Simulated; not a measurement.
# Nudged elastic band run: C₂H₇B

Input file:

```yaml
crystal:
  periodic: [false, false, false]
  atoms:
    - { symbol: B, position_ang: [0.125095, -0.038758, 0.305357] }
    - { symbol: H, position_ang: [-0.110155, -0.197578, 1.495099] }
    - { symbol: C, position_ang: [1.631091, 0.053235, -0.135352] }
    - { symbol: H, position_ang: [2.041642, -0.982724, -0.037026] }
    - { symbol: H, position_ang: [1.810806, 0.381197, -1.179294] }
    - { symbol: H, position_ang: [2.247656, 0.660854, 0.56136] }
    - { symbol: C, position_ang: [-1.102799, 0.013762, -0.673571] }
    - { symbol: H, position_ang: [-1.762192, -0.870909, -0.52095] }
    - { symbol: H, position_ang: [-1.745894, 0.88004, -0.389973] }
    - { symbol: H, position_ang: [-0.858849, 0.10078, -1.751448] }
basis:
  gaussian: { orbitals: def2-SVP }
hamiltonian:
  xc: blyp
  dispersion: d4
neb:
  order_check: false
  images: 7
  f_tol: 0.05
  max_iterations: 60
  final_atoms:
    - { symbol: B, position_ang: [-1.40196247, -0.37569465, 0.82530987] }
    - { symbol: H, position_ang: [1.24037796, 0.01583082, 0.97542766] }
    - { symbol: C, position_ang: [1.96948388, 0.17658752, 0.1559637] }
    - { symbol: H, position_ang: [2.03063259, -0.73624331, -0.46701264] }
    - { symbol: H, position_ang: [1.64465913, 1.03044768, -0.46876444] }
    - { symbol: H, position_ang: [2.96472457, 0.39477648, 0.58744487] }
    - { symbol: C, position_ang: [-1.52025778, -0.16604003, -0.70027853] }
    - { symbol: H, position_ang: [-2.56317372, -0.37803625, -1.03035092] }
    - { symbol: H, position_ang: [-1.26471512, 0.88572642, -0.96416151] }
    - { symbol: H, position_ang: [-0.82336804, -0.84745568, -1.23937606] }
  initial_path:
    images:
      - { positions_ang: [[0.125095, -0.038758, 0.305357], [-0.110155, -0.197578, 1.495099], [1.631091, 0.053235, -0.135352], [2.041642, -0.982724, -0.037026], [1.810806, 0.381197, -1.179294], [2.247656, 0.660854, 0.56136], [-1.102799, 0.013762, -0.673571], [-1.762192, -0.870909, -0.52095], [-1.745894, 0.88004, -0.389973], [-0.858849, 0.10078, -1.751448]] }
      - { positions_ang: [[0.09378106, -0.02867254, 0.22897704], [0.08198043, -0.14684024, 1.42732183], [1.67071851, 0.03943745, -0.05361438], [2.0603952, -0.99946792, -0.02120698], [1.77186086, 0.41141199, -1.08150303], [2.32574344, 0.62985744, 0.61641019], [-1.17339933, 0.01068212, -0.70546143], [-1.80860343, -0.88484746, -0.53276841], [-1.80628428, 0.88101956, -0.41749092], [-0.93979146, 0.08731859, -1.78646192]] }
      - { positions_ang: [[0.06246712, -0.01858708, 0.15259709], [0.27411586, -0.09610248, 1.35954466], [1.71034602, 0.0256399, 0.02812324], [2.07914841, -1.01621184, -0.00538796], [1.73291572, 0.44162698, -0.98371207], [2.40383088, 0.59886088, 0.67146037], [-1.24399966, 0.00760224, -0.73735185], [-1.85501487, -0.89878591, -0.54458681], [-1.86667456, 0.88199911, -0.44500884], [-1.02073391, 0.07385719, -1.82147583]] }
      - { positions_ang: [[0.03115318, -0.00850161, 0.07621713], [0.46625129, -0.04536471, 1.29176749], [1.74997354, 0.01184235, 0.10986086], [2.09790161, -1.03295575, 0.01043106], [1.69397058, 0.47184198, -0.8859211], [2.48191832, 0.56786432, 0.72651056], [-1.3146, 0.00452236, -0.76924228], [-1.9014263, -0.91272437, -0.55640522], [-1.92706484, 0.88297867, -0.47252676], [-1.10167637, 0.06039578, -1.85648975]] }
      - { positions_ang: [[-0.00016076, 0.00158385, -0.00016282], [0.65838671, 0.00537305, 1.22399032], [1.78960105, -0.00195521, 0.19159848], [2.11665482, -1.04969967, 0.02625008], [1.65502543, 0.50205697, -0.78813013], [2.56000577, 0.53686776, 0.78156075], [-1.38520033, 0.00144248, -0.8011327], [-1.94783773, -0.92666282, -0.56822362], [-1.98745513, 0.88395823, -0.50004468], [-1.18261883, 0.04693438, -1.89150367]] }
      - { positions_ang: [[-0.35061119, -0.09273578, 0.20620535], [0.80388453, 0.00798749, 1.16184965], [1.83457176, 0.04268047, 0.18268978], [2.09514926, -0.97133558, -0.0970656], [1.65243386, 0.63415465, -0.70828871], [2.66118547, 0.50134494, 0.73303178], [-1.41896469, -0.04042815, -0.77591916], [-2.10167173, -0.78950618, -0.68375545], [-1.80677013, 0.88440027, -0.61607389], [-1.09280613, -0.17666314, -1.72847177]] }
      - { positions_ang: [[-0.70106161, -0.1870554, 0.41257353], [0.94938234, 0.01060194, 1.09970899], [1.87954246, 0.08731615, 0.17378109], [2.0736437, -0.89297149, -0.22038128], [1.64984228, 0.76625233, -0.62844729], [2.76236517, 0.46582212, 0.68450281], [-1.45272905, -0.08229878, -0.75070562], [-2.25550573, -0.65234954, -0.79928727], [-1.62608513, 0.88484232, -0.73210309], [-1.00299344, -0.40026065, -1.56543986]] }
      - { positions_ang: [[-1.05151204, -0.28137502, 0.6189417], [1.09488015, 0.01321638, 1.03756833], [1.92451317, 0.13195184, 0.16487239], [2.05213815, -0.8146074, -0.34369696], [1.64725071, 0.89835, -0.54860586], [2.86354487, 0.4302993, 0.63597384], [-1.48649342, -0.1241694, -0.72549208], [-2.40933973, -0.5151929, -0.9148191], [-1.44540012, 0.88528437, -0.8481323], [-0.91318074, -0.62385817, -1.40240796]] }
      - { positions_ang: [[-1.40196247, -0.37569465, 0.82530987], [1.24037796, 0.01583082, 0.97542766], [1.96948388, 0.17658752, 0.1559637], [2.03063259, -0.73624331, -0.46701264], [1.64465913, 1.03044768, -0.46876444], [2.96472457, 0.39477648, 0.58744487], [-1.52025778, -0.16604003, -0.70027853], [-2.56317372, -0.37803625, -1.03035092], [-1.26471512, 0.88572642, -0.96416151], [-0.82336804, -0.84745568, -1.23937606]] }
```

Command:

```bash
$ dft run input.yaml --threads 1 --pin off --max-ram 2048MiB --backend cpu --events-out ev --progress --plain --runs-dir out
```

Output, in part (warnings, iteration lines, the closing report on the highest movable image, with atoms numbered from 0):

```
NEB end point (image 0): max|allowed force component| = 2.502e-2 eV/Å (the criterion of neb.relax_end_points is 1.000e-2)
NEB end point (image 8): max|allowed force component| = 9.609e-3 eV/Å (the criterion of neb.relax_end_points is 1.000e-2)
NEB iter   1: max|band force component| = 7.061e0 eV/Å  barrier→ = 6.2220 eV  barrier← = 2.9311 eV  Δτ_max = 0.1948 Å  (265 SCF iters)
NEB iter   2: max|band force component| = 3.879e0 eV/Å  barrier→ = 4.5103 eV  barrier← = 1.2193 eV  Δτ_max = 0.2000 Å  (196 SCF iters)
NEB iter   3: max|band force component| = 2.290e0 eV/Å  barrier→ = 4.1175 eV  barrier← = 0.8266 eV  Δτ_max = 0.2000 Å  (198 SCF iters)
NEB iter   4: max|band force component| = 1.364e0 eV/Å  barrier→ = 4.0606 eV  barrier← = 0.7696 eV  Δτ_max = 0.2000 Å  (201 SCF iters)
NEB iter   5: max|band force component| = 9.127e-1 eV/Å  barrier→ = 3.9152 eV  barrier← = 0.6242 eV  Δτ_max = 0.2000 Å  (191 SCF iters)
NEB iter   6: max|band force component| = 9.602e-1 eV/Å  barrier→ = 3.7210 eV  barrier← = 0.4300 eV  Δτ_max = 0.0934 Å  (198 SCF iters)
NEB iter   7: max|band force component| = 6.934e-1 eV/Å  barrier→ = 3.6924 eV  barrier← = 0.4014 eV  Δτ_max = 0.1006 Å  (194 SCF iters)
NEB iter   8: max|band force component| = 7.451e-1 eV/Å  barrier→ = 3.8221 eV  barrier← = 0.5311 eV  CI = image 5  Δτ_max = 0.1018 Å  (192 SCF iters)
NEB iter   9: max|band force component| = 5.414e-1 eV/Å  barrier→ = 3.9294 eV  barrier← = 0.6385 eV  CI = image 5  Δτ_max = 0.0999 Å  (189 SCF iters)
NEB iter  10: max|band force component| = 9.291e-1 eV/Å  barrier→ = 3.9715 eV  barrier← = 0.6805 eV  CI = image 5  Δτ_max = 0.0389 Å  (194 SCF iters)
NEB iter  11: max|band force component| = 2.270e-1 eV/Å  barrier→ = 3.9407 eV  barrier← = 0.6498 eV  CI = image 5  Δτ_max = 0.0482 Å  (191 SCF iters)
NEB iter  12: max|band force component| = 1.062e-1 eV/Å  barrier→ = 3.9319 eV  barrier← = 0.6409 eV  CI = image 5  Δτ_max = 0.0239 Å  (192 SCF iters)
NEB iter  13: max|band force component| = 1.506e-1 eV/Å  barrier→ = 3.9313 eV  barrier← = 0.6404 eV  CI = image 5  Δτ_max = 0.0119 Å  (185 SCF iters)
NEB iter  14: max|band force component| = 1.754e-2 eV/Å  barrier→ = 3.9311 eV  barrier← = 0.6401 eV  CI = image 5  Δτ_max = 0.0000 Å  (380 SCF iters)
Total energy: -2856.59653656 eV, -104.9779864481 hartree
Atom 0 at    -0.490587    -0.213350     0.742162 Å, force     0.007723    -0.005379     0.003210 eV/Å
Atom 1 at     0.723009    -0.047114     1.146539 Å, force     0.004808     0.003085    -0.007438 eV/Å
Atom 2 at     1.612923     0.140004     0.013267 Å, force    -0.006336    -0.009949     0.006161 eV/Å
Atom 3 at     1.725081    -0.789314    -0.573930 Å, force    -0.000321     0.004473    -0.000347 eV/Å
Atom 4 at     1.403998     1.021180    -0.618798 Å, force     0.001154     0.000522     0.002882 eV/Å
Atom 5 at     2.481605     0.309876     0.676977 Å, force    -0.000792     0.002168     0.000477 eV/Å
Atom 6 at    -1.158441    -0.159155    -0.661731 Å, force    -0.004003     0.014833     0.004082 eV/Å
Atom 7 at    -2.205607    -0.521164    -0.634664 Å, force     0.000350    -0.001624    -0.001750 eV/Å
Atom 8 at    -1.201643     0.926175    -0.928526 Å, force    -0.002096    -0.005486    -0.006767 eV/Å
Atom 9 at    -0.613937    -0.667236    -1.487094 Å, force    -0.000487    -0.002641    -0.000509 eV/Å
Dipole moment:     0.125227     0.072105    -0.409306 e Å
```

The run converged. Neighbouring images differ by up to 1.9 eV, so the band resolves the path poorly. A vibrational analysis at the climbing image gives one clearly imaginary mode, 923i cm⁻¹: a first-order saddle point. The orbitals stay closed-shell, which can raise the energy where a bond breaks towards radicals; this wasn't checked here.

Final band (atoms are numbered from 1 in the order of the input):

```
image  path coordinate (Å)  energy (eV)  B1–H2 (Å)  B1–C3 (Å)  H2–C3 (Å)
    0                 0.00         0.00       1.22       1.57       2.40
    1                 0.61         0.00       1.22       1.57       2.41
    2                 1.22         0.02       1.22       1.57       2.42
    3                 1.83         0.19       1.21       1.57       2.30
    4                 2.44         2.11       1.15       1.76       1.84
    5                 3.05         3.93       1.29       2.25       1.45
    6                 3.59         3.47       1.76       2.66       1.15
    7                 4.13         3.32       2.24       3.10       1.11
    8                 4.67         3.29       2.68       3.48       1.11
```

The run took 4.9 min on 1 thread of Arm Neoverse N1, with other jobs on the host, peak memory 0.13 GiB.
